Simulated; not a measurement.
# Energy profile

The step: C₃H₅F (C=C(C)F) + HF → C₃H₅F (C=C(C)F) + HF; bonds formed: H1–F7, C5–H6; bonds broken: H1–C2, H6–F7 (atoms numbered as in the saddle structure below).

```xyz
11
angstrom
H -1.1244 -0.6594 -0.1348
C -0.0802 -1.0503 -0.7040
C 0.5056 0.2171 -0.5282
F 0.6135 0.9775 -1.5898
C 0.5975 0.8494 0.7257
H -0.6349 0.7128 0.8977
F -1.8586 0.0621 0.7987
H -0.1992 -1.3904 -1.7262
H 0.2470 -1.8072 0.0047
H 0.9639 1.8695 0.7269
H 0.9697 0.2187 1.5292
```

Electronic energies by CCSD(T) at an estimated basis limit (MP2 extrapolated from triple and quadruple zeta, plus CCSD(T) − MP2 in triple zeta), on PBE0-D4/def2-TZVP structures; C3H6F2, closed shell; no counterpoise correction. Computed with an electronic-structure code (basis: def2-TZVPP and def2-QZVPP); correlated methods freeze the cores. Extrapolation: Hartree–Fock as exp(−7.88 √X), correlation as X^−2.97.

(1) Give the profile in kJ/mol, counted from the separated reactants. (Judge from chemistry; the value comes from the calculation.)

T1 diagnostic: at most 0.018.

## Answers

(1) The calculation gives:
| point | kJ/mol |
| --- | --- |
| separated: C3H5F (linked as [CH2][C]([CH3])[F]; H1, C2, C3, F4, C5, H8, H9, H10, H11; singlet) + HF (H6, F7; singlet) | 0.0 |
| start structure | -18.2 |
| saddle | 195.9 |
| end structure | -18.2 |
| separated: HF (H1, F7; singlet) + C3H5F (linked as [CH2][C]([CH3])[F]; C2, C3, F4, C5, H6, H8, H9, H10, H11; singlet) | 0.0 |

For scale, one of the runs: CCSD(T)/def2-TZVPP, 239 basis functions, launched by `dft run in.yaml --threads 4 --pin off --events-out ev --progress --plain --max-ram 9574MiB`. Hardware: 4 CPU threads of a Oxide Virtual Turin-like, shared host. Wall time 99 s; peak host memory 5.1 GiB.
